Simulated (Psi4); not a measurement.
**H3O+ (oxonium) at CCSD(T)/aug-cc-pVTZ (sweep point 11)**

Aim: the vertical singlet–triplet gap of H3O+ (oxonium) at CCSD(T)/aug-cc-pVTZ (sweep point 11), from 2 runs. Input form: a Python script.

Program for the calculation: Psi4 1.11.

## Step 1: The system as given

H3O+ has 4 atoms, charge +1, and is taken as a singlet. SMILES: `[OH3+]`. Geometry: relaxed at PBE0-D4/def2-TZVP.

Bond lengths: O1–H2 0.978 Å, O1–H3 0.978 Å, O1–H4 0.978 Å. Angles: H2–O1–H3 113.0°, H2–O1–H4 113.0°, H3–O1–H4 113.0°.

## Step 2: The energy at CCSD(T)/aug-cc-pVTZ (sweep point 11)

calc.py

```python
import psi4

psi4.set_memory(1600000000)
psi4.set_num_threads(1)
psi4.core.set_output_file('output.dat', False)

m = psi4.geometry("""
1 1
O      0.181970    -0.056700    -0.052760
H      0.219060     0.918440     0.015140
H     -0.408890    -0.368290    -0.767380
H      0.007860    -0.493450     0.805020
symmetry c1
""")

psi4.set_options({
    'basis': 'aug-cc-pVTZ',
    'reference': 'rhf',
    'puream': True,
    'scf_type': 'pk',
    'num_frozen_docc': 1,
})

E = psi4.energy('ccsd(t)')
print('E =', round(E, 9))
```

Started as:

```bash
$ python calc.py
```

output.dat:

```text
[...]
  Running in c1 symmetry.
[...]
  Nuclear repulsion =   13.956307360664804
[...]
  Multiplicity = 1
[...]
  Nalpha       = 5
  Nbeta        = 5
[...]
    Number of basis functions: 115
[...]
   @RHF iter   1:   -76.29638461367358    1.00932e-03   2.66596e-03 ADIIS/DIIS
[...]
   @RHF iter   9:   -76.33987677829302   -4.16378e-12   4.04122e-09 DIIS
[...]
    Orbital Energies [Eh]
    ---------------------
    Doubly Occupied:
       1A    -21.000931     2A     -1.798453     3A     -1.134162
       4A     -1.134131     5A     -0.951389
[...]
  @RHF Final Energy:   -76.33987677829302
   => Energetics <=
    Nuclear Repulsion Energy =             13.9563073606648036
    One-Electron Energy =                -128.5542347031560269
    Two-Electron Energy =                  38.2580505641982000
    Total Energy =                        -76.3398767782930179
[...]
 Multipole Moments:
 ------------------------------------------------------------------------------------
     Multipole            Electronic (a.u.)      Nuclear  (a.u.)        Total (a.u.)
 ------------------------------------------------------------------------------------
 L = 1.  Multiply by 2.5417464519 to convert [e a0] to [Debye]
 Dipole X            :          0.0038379           -0.5737000           -0.5698620
 Dipole Y            :         -0.0011695            0.1787591            0.1775896
 Dipole Z            :         -0.0011364            0.1663531            0.1652167
 Magnitude           :                                                    0.6193362
[...]
      * MP2 total energy                      =  -76.600094126981375
[...]
      * CCSD total energy                     =  -76.608212342989148
[...]
      * CCSD(T) total energy                  =  -76.615523848158134
```

On the terminal:

```text
E = -76.615523848
```

Wall time 39 s (1 thread of Intel Xeon at 2.70GHz, shared host); peak memory 1.5 GiB.

## Step 3: The triplet, same level

h3o.py

```python
import psi4

psi4.set_memory(1600000000)
psi4.set_num_threads(1)
psi4.set_output_file('output.dat', False)

mol = psi4.geometry("""
1 3
O      0.181970    -0.056700    -0.052760
H      0.219060     0.918440     0.015140
H     -0.408890    -0.368290    -0.767380
H      0.007860    -0.493450     0.805020
symmetry c1
""")

psi4.set_options({
    'reference': 'uhf',
    'puream': True,
    'scf_type': 'pk',
    'num_frozen_docc': 1,
    'maxiter': 100,
})

result = psi4.energy('ccsd(t)/aug-cc-pVTZ')
print(f'ccsd(t)/aug-cc-pVTZ energy: {result:.10f} Eh')
```

Started as:

```bash
$ python h3o.py
```

output.dat:

```text
[...]
  Running in c1 symmetry.
[...]
  Nuclear repulsion =   13.956307360664804
[...]
  Multiplicity = 3
[...]
  Nalpha       = 6
  Nbeta        = 4
[...]
    Number of basis functions: 115
[...]
   @UHF iter   1:   -75.88133439109819    4.16060e-01   3.03604e-03 DIIS/ADIIS
[...]
   @UHF iter  12:   -75.96323540312399   -4.47642e-12   3.01221e-09 DIIS
[...]
   @S^2 Observed:                2.004397338E+00
[...]
    Orbital Energies [Eh]
    ---------------------
    Alpha Occupied:
       1A    -21.257042     2A     -2.063419     3A     -1.327716
       4A     -1.327692     5A     -1.286236     6A     -0.476380
    Alpha Virtual:
       7A     -0.160817     8A     -0.160808     9A     -0.106826
      10A     -0.071614    11A     -0.057705    12A     -0.057694
      13A     -0.022048    14A     -0.022046    15A      0.008823
      16A      0.008830    17A      0.009001    18A      0.106360
      19A      0.152168    20A      0.160661    21A      0.162846
      22A      0.162855    23A      0.175031    24A      0.175043
      25A      0.272997    26A      0.273001    27A      0.353621
[...]
  @UHF Final Energy:   -75.96323540312399
   => Energetics <=
    Nuclear Repulsion Energy =             13.9563073606648036
    One-Electron Energy =                -126.4785161684474701
    Two-Electron Energy =                  36.5589734046586727
    Total Energy =                        -75.9632354031239885
  UHF NO Occupations:
  HONO-2 :    4  A 1.9981301
  HONO-1 :    5  A 1.0000000
[...]
 Multipole Moments:
 ------------------------------------------------------------------------------------
     Multipole            Electronic (a.u.)      Nuclear  (a.u.)        Total (a.u.)
 ------------------------------------------------------------------------------------
 L = 1.  Multiply by 2.5417464519 to convert [e a0] to [Debye]
 Dipole X            :          0.5732050           -0.5737000           -0.0004950
 Dipole Y            :         -0.1786506            0.1787591            0.0001084
 Dipole Z            :         -0.1661166            0.1663531            0.0002365
 Magnitude           :                                                    0.0005592
[...]
      * MP2 total energy                      =  -76.181783765793512
[...]
      * CCSD total energy                     =  -76.198213091141241
[...]
      * CCSD(T) total energy                     =  -76.204627261969662
```

On the terminal:

```text
ccsd(t)/aug-cc-pVTZ energy: -76.2046272620 Eh
```

Wall time 1.8 min (1 thread of Intel Xeon at 2.70GHz, shared host); peak memory 1.5 GiB.

## Step 4: Outcome

At CCSD(T)/aug-cc-pVTZ (sweep point 11), 1 core orbital frozen:

| quantity | value |
| --- | --- |
| singlet: total energy | -76.61552 Eh |
| singlet: HOMO energy (Hartree–Fock orbitals) | -25.89 eV |
| singlet: LUMO energy (Hartree–Fock orbitals) | -4.67 eV |
| singlet: HOMO–LUMO gap (Hartree–Fock orbitals) | 21.22 eV |
| singlet: correlation energy (1 core orbital frozen) | -275.6 mEh |
| singlet: (T) correction | -7.31 mEh |
| singlet: T1 diagnostic | 0.006 |
| triplet: total energy | -76.20463 Eh |
| triplet: HOMO energy (Hartree–Fock orbitals) (highest over α and β) | -12.96 eV |
| triplet: LUMO energy (Hartree–Fock orbitals) (lowest over α and β) | -11.96 eV |
| triplet: correlation energy (1 core orbital frozen) | -241.4 mEh |
| triplet: (T) correction | -6.41 mEh |
| triplet: ⟨S²⟩ of the reference determinant | 2.004 |
| triplet: T1 diagnostic | 0.017 |
| vertical energy of the triplet above the singlet | 11.181 eV |

In words: At this shape the triplet lies 11.18 eV (258 kcal/mol) above the singlet. The triples (singlet) make up 2.7 % of the correlation energy. The triples (triplet) make up 2.7 % of the correlation energy.
